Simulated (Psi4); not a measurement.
# CH2P2 (SMILES P#CP) at HF/def2-SVP (Cholesky decomposition, cholesky tolerance 0.001, sweep point 6)

What is the vertical ionisation energy of CH2P2 at HF/def2-SVP (Cholesky decomposition, cholesky tolerance 0.001, sweep point 6)? 

Program for the calculation: Psi4 1.11.

2 further runs of the same task are left out: 2 set aside as unsound or not needed.

### Step 1. The molecule

CH2P2: 5 atoms, total charge 0, spin state singlet. SMILES: `P#CP`. Geometry: relaxed at GFN2-xTB.

Bond lengths: P1–C2 1.562 Å, C2–P3 1.749 Å, P3–H4 1.401 Å, P3–H5 1.401 Å. Angles: P1–C2–P3 172.2°, C2–P3–H4 96.0°, C2–P3–H5 95.9°, H4–P3–H5 92.6°.

### Step 2. A single-point energy at HF/def2-SVP (Cholesky decomposition, cholesky tolerance 0.001, sweep point 6)

Contents of calc.in:

```
memory 1600 MB

molecule {
  0 1
  P     -0.184270    -1.526160     1.855470
  C     -0.179400    -0.463280     0.711510
  P     -0.345190     0.838030    -0.445400
  H     -0.313860     0.025160    -1.585910
  H      1.022730     1.126250    -0.535670
  units angstrom
  symmetry c1
}

set globals {
  reference          rhf
  puream             true
  scf_type           cd
  cholesky_tolerance 0.001
}

e = energy("scf/def2-SVP")
print_variables()
```

On the command line:

```bash
psi4 calc.in calc.out -n 1
```

calc.out:

```text
[...]
  Running in c1 symmetry.
[...]
  Nuclear repulsion =  112.277776165079032
[...]
  Multiplicity = 1
[...]
  Nalpha       = 19
  Nbeta        = 19
[...]
    Number of basis functions: 60
[...]
   @RHF iter   1:  -720.14744734672570   -5.77889e-01   3.70034e-03 ADIIS/DIIS
[...]
   @RHF iter  10:  -720.19701268820518   -8.81951e-08   4.69719e-07 DIIS
[...]
    Orbital Energies [Eh]
    ---------------------
    Doubly Occupied:
       1A    -79.939614     2A    -79.921464     3A    -11.273495
       4A     -7.509848     5A     -7.494205     6A     -5.409085
       7A     -5.408300     8A     -5.406960     9A     -5.391484
      10A     -5.390776    11A     -5.390342    12A     -0.984092
      13A     -0.862871    14A     -0.622933    15A     -0.548887
      16A     -0.484800    17A     -0.439216    18A     -0.375148
      19A     -0.341575
[...]
  @RHF Final Energy:  -720.19701268820518
   => Energetics <=
    Nuclear Repulsion Energy =            112.2777761650790325
    One-Electron Energy =               -1218.5593835279478299
    Two-Electron Energy =                 386.0845946746635491
    Total Energy =                       -720.1970126882051773
[...]
 Multipole Moments:
 ------------------------------------------------------------------------------------
     Multipole            Electronic (a.u.)      Nuclear  (a.u.)        Total (a.u.)
 ------------------------------------------------------------------------------------
 L = 1.  Multiply by 2.5417464519 to convert [e a0] to [Debye]
 Dipole X            :         -0.9818642            1.1598559            0.1779917
 Dipole Y            :         -1.7247245            1.7243187           -0.0004058
 Dipole Z            :          3.0898491           -3.3092193           -0.2193702
 Magnitude           :                                                    0.2824969
[...]
```

Wall time 1.7 s (1 thread of Intel Xeon Platinum 8488C (Sapphire Rapids), shared host); peak memory 0.19 GiB.

### Step 3. The doublet cation, same level

Contents of calc.dat:

```
memory 1600 mb

molecule system {
  1 2
  P     -0.184270    -1.526160     1.855470
  C     -0.179400    -0.463280     0.711510
  P     -0.345190     0.838030    -0.445400
  H     -0.313860     0.025160    -1.585910
  H      1.022730     1.126250    -0.535670
  units angstrom
  symmetry c1
}

set {
  basis              def2-SVP
  reference          uhf
  puream             true
  scf_type           cd
  cholesky_tolerance 0.001
  maxiter            150
}

E, wfn = energy("hf", return_wfn=True)
```

On the command line:

```bash
psi4 -i calc.dat -o calc.out -n 1
```

calc.out:

```text
[...]
  Running in c1 symmetry.
[...]
  Nuclear repulsion =  112.277776165079032
[...]
  Multiplicity = 2
[...]
  Nalpha       = 19
  Nbeta        = 18
[...]
    Number of basis functions: 60
[...]
   @UHF iter   1:  -719.82279289438566   -2.53235e-01   3.79432e-03 DIIS/ADIIS
[...]
   @UHF iter  23:  -719.88815412846031   -5.37392e-08   4.42884e-07 DIIS
[...]
   @S^2 Observed:                1.123367581E+00
[...]
    Orbital Energies [Eh]
    ---------------------
    Alpha Occupied:
       1A    -80.222168     2A    -80.170723     3A    -11.497805
       4A     -7.790437     5A     -7.743636     6A     -5.695376
       7A     -5.687311     8A     -5.686625     9A     -5.645801
      10A     -5.643012    11A     -5.637500    12A     -1.222958
      13A     -1.129142    14A     -0.859283    15A     -0.782598
      16A     -0.729508    17A     -0.700280    18A     -0.613154
      19A     -0.606142
    Alpha Virtual:
      20A     -0.138994    21A     -0.138906    22A     -0.040684
      23A     -0.033397    24A      0.016839    25A      0.073354
[...]
  @UHF Final Energy:  -719.88815412846031
   => Energetics <=
    Nuclear Repulsion Energy =            112.2777761650790325
    One-Electron Energy =               -1209.0309890439780247
    Two-Electron Energy =                 376.8650587504386067
    Total Energy =                       -719.8881541284603145
  UHF NO Occupations:
  HONO-2 :   17  A 1.9211730
  HONO-1 :   18  A 1.8887387
[...]
 Multipole Moments:
 ------------------------------------------------------------------------------------
     Multipole            Electronic (a.u.)      Nuclear  (a.u.)        Total (a.u.)
 ------------------------------------------------------------------------------------
 L = 1.  Multiply by 2.5417464519 to convert [e a0] to [Debye]
 Dipole X            :         -1.1134586            1.1598559            0.0463972
 Dipole Y            :         -1.1099600            1.7243187            0.6143587
 Dipole Z            :          2.6079437           -3.3092193           -0.7012756
 Magnitude           :                                                    0.9334756
[...]
```

Wall time 1.9 s (1 thread of Intel Xeon Platinum 8488C (Sapphire Rapids), shared host); peak memory 0.2 GiB.

### Step 4. Results

At HF/def2-SVP (Cholesky decomposition, cholesky tolerance 0.001, sweep point 6):

| quantity | value |
| --- | --- |
| singlet CH2P2: total energy | -720.19701 Eh |
| singlet CH2P2: dipole moment | 0.72 D |
| singlet CH2P2: HOMO energy | -9.29 eV |
| singlet CH2P2: LUMO energy | 1.89 eV |
| singlet CH2P2: HOMO–LUMO gap | 11.18 eV |
| doublet cation: total energy | -719.88815 Eh |
| doublet cation: HOMO energy (highest over α and β) | -16.49 eV |
| doublet cation: LUMO energy (lowest over α and β) | -7.63 eV |
| doublet cation: ⟨S²⟩ | 1.123 |
| vertical ionisation energy (to the doublet cation) | 8.404 eV |

**Reading.** Removing an electron at fixed nuclei costs 8.40 eV (811 kJ/mol). The negative HOMO energy of the first species, 9.29 eV, lies 0.89 eV above that difference. ⟨S²⟩ (doublet cation) is 1.12 where a pure doublet has 0.75: the reference is spin-contaminated.
